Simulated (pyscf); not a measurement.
Optimised with ωB97X-D3(BJ)/def2-SVP in PySCF.

Question: For O=TaH(Cl)–Cl + HCl → O=Ta(Cl)(Cl)–Cl + H₂, a four-centre exchange (singlet surface; H–Ta, Cl–H broken, Cl–Ta, H–H formed), PBE/def2-TZVP gives ΔE‡ = -0.09 eV and ΔE = -1.60 eV (zero: the separated reactants). In which direction and how far do B3LYP-D3(BJ)/def2-TZVP, M06-2X/def2-TZVP, ωB97M-D3(BJ)/def2-TZVP move these?

Answer: B3LYP-D3(BJ): ΔE‡ = 0.01 eV, ΔE = -1.62 eV; M06-2X: ΔE‡ = 0.05 eV, ΔE = -1.63 eV; ωB97M-D3(BJ): ΔE‡ = 0.09 eV, ΔE = -1.51 eV. PBE's barrier lies under all of them, by 0.10 to 0.18 eV. Its reaction energy lies among theirs. Low barriers are usual for a GGA, whose delocalisation error favours stretched bonds. On the reactant side the descent ends in an adduct with a Cl–Ta contact, which lies under both the separated species and the saddle at ωB97X-D3(BJ)/def2-TZVP. At PBE the saddle lies under the separated reactants, which points to a path from their complex (located at ωB97X-D3(BJ) alone). What is counted as formed (Cl–Ta) is already present as a longer contact in the reactant adduct; forming that adduct is a step of its own. At ωB97X-D3(BJ)/def2-TZVP the saddle also lies under the separated reactants. One saddle was located; it need not be the lowest between these sides. Elements past Kr carry the def2 core potentials, without spin-orbit coupling.
